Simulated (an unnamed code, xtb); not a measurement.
## Redistribution: C2H5F + C3H7N → C2H7N + C3H5F

Species: C2H5F `CCF`, singlet; C3H7N (cyclopropylamine) `NC1CC1`, singlet; C2H7N (ethanamine) `CCN`, singlet; C3H5F `FC1CC1`, singlet. The partners trade F for NH2; both sit on C, so the bond types are kept.

Shapes, held fixed at every level: PBE0-D4/def2-TZVP. Flexible molecules stand in one conformer, not always the lowest. Programs: unnamed code, xtb 6.7.1. The zero-point and thermal change to 298 K, harmonic and unscaled (PBE0-D4/def2-TZVP), is -1.2 kJ/mol.

(1) Estimate ΔH(298 K) of this reaction.

## Answers

(1) The highest level, CCSD(T)/CBS estimate, gives ΔH(298 K) = +16.5 kJ/mol; the levels span +3.4 to +17.4. The column of differences is taken from that level and isn't an error. No measured value is set beside it here. The CBS estimate extrapolates MP2 from def2-TZVPP and def2-QZVPP and adds CCSD(T) − MP2 in the triple-zeta set, cores frozen.

```tsv
level	kind	ΔH(298 K) (kJ/mol)	less CCSD(T)/CBS estimate
GFN2-xTB	semi-empirical	+3.4	-13.1
PBE-D4/def2-TZVPP	GGA	+13.7	-2.8
r2SCAN-D4/def2-TZVPP	meta-GGA	+14.1	-2.4
B3LYP-D4/def2-TZVPP	global hybrid	+15.5	-1.0
r2SCAN0-D4/def2-TZVPP	global hybrid	+15.2	-1.3
MP2/def2-SVP	perturbation theory	+17.4	+0.9
CCSD/def2-SVP	coupled cluster or CI	+16.0	-0.5
CCSD/def2-TZVPP	coupled cluster or CI	+16.3	-0.2
CCSD(T)/CBS estimate	coupled cluster or CI	+16.5	0.0
```

The unnamed code was a development build.
